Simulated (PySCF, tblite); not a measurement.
Isomers of C4H5O2 (doublet state), one GFN2-xTB conformer each. Single-point energies are computed at B3LYP/pcH-1 (PySCF, gas phase, no added dispersion term), electronic only. GFN2-xTB treats the open shell by occupation alone, and not every SCF solution was tested for stability.

| SMILES | GFN2-xTB relative energy (kJ/mol) |
| --- | --- |
| [CH2]/C=C/C(=O)O | 0.0 |
| CC(=O)[C@H]1[CH]O1 | 158.6 |
| [CH2]/C=C\OC=O | 36.0 |
| CC(=O)[C]1CO1 | 96.6 |
| O=CO[C]1CC1 | 109.5 |
| [CH2]C(=O)[C@H]1CO1 | 125.1 |

Conformers: `[CH2:1]/[CH:2]=[CH:3]/[C:4](=[O:5])[OH:6]` (doublet state) with H–C1–C2–C3 180° and 0°, C2–C3–C4–O5 0°, C3–C4–O6–H 180°; `[CH3:1][C:2](=[O:3])[C@H:4]1[CH:5][O:6]1` (doublet state) with C1–C2–C4–C5 -48°; `[CH2:1]/[CH:2]=[CH:3]\[O:4][CH:5]=[O:6]` (doublet state) with H–C1–C2–C3 180° and 0°, C2–C3–O4–C5 180°, C3–O4–C5–O6 0°; `[CH3:1][C:2](=[O:3])[C:4]1[CH2:5][O:6]1` (doublet state) with C1–C2–C4–C5 -174°; `[O:1]=[CH:2][O:3][C:4]1[CH2:5][CH2:6]1` (doublet state) with O1–C2–O3–C4 -6°, C2–O3–C4–C5 130°; `[CH2:1][C:2](=[O:3])[C@H:4]1[CH2:5][O:6]1` (doublet state) with H–C1–C2–O3 177° and -1°, C1–C2–C4–C5 -54°.

Problem. What does B3LYP/pcH-1 give for the same structures?

Solution. 
| SMILES | B3LYP/pcH-1 E (Eh) | B3LYP/pcH-1 (kJ/mol) | GFN2-xTB (kJ/mol) | point group |
| --- | --- | --- | --- | --- |
| [CH2]/C=C/C(=O)O | -305.87104 | 0.0 | 0.0 | Cs |
| [CH2]/C=C\OC=O | -305.84369 | 71.8 | 36.0 | Cs |
| CC(=O)[C]1CO1 | -305.79494 | 199.8 | 96.6 | – |
| [CH2]C(=O)[C@H]1CO1 | -305.79463 | 200.6 | 125.1 | C1 |
| O=CO[C]1CC1 | -305.79011 | 212.5 | 109.5 | C1 |
| CC(=O)[C@H]1[CH]O1 | -305.78079 | 236.9 | 158.6 | C1 |

Both levels put the same isomer lowest; measured from each level's own lowest isomer, the values differ by up to 103.2 kJ/mol (CC(=O)[C]1CO1: 96.6 against 199.8). As drawn, the lowest has an O–H bond, which the highest lacks; the highest has a three-membered ring, which the lowest lacks. Neighbours under 21 kJ/mol apart (CC(=O)[C]1CO1 and [CH2]C(=O)[C@H]1CO1; [CH2]C(=O)[C@H]1CO1 and O=CO[C]1CC1) can change places with a better method, another conformer or zero-point energy.

Problem. What happens when harmonic zero-point energies from GFN2-xTB frequencies are added?

Solution. 
| SMILES | ZPE (kJ/mol) | electronic (kJ/mol) | with ZPE (kJ/mol) |
| --- | --- | --- | --- |
| [CH2]/C=C/C(=O)O | 208.3 | 0.0 | 0.0 |
| [CH2]/C=C\OC=O | 206.9 | 71.8 | 70.4 |
| CC(=O)[C]1CO1 | 210.1 | 199.8 | 201.6 |
| [CH2]C(=O)[C@H]1CO1 | 207.2 | 200.6 | 199.6 |
| O=CO[C]1CC1 | 210.1 | 212.5 | 214.3 |
| CC(=O)[C@H]1[CH]O1 | 208.8 | 236.9 | 237.5 |

The zero-point energies span 3.2 kJ/mol. The lowest isomer stays, but the order above it changes.

Wall-clock times with 11 atoms in the input: PySCF (6 runs), 16 to 39 s each. They ran on one thread of various AMD EPYC, Arm Neoverse and Intel Xeon processors. The hosts were shared with other jobs, which can slow a run.
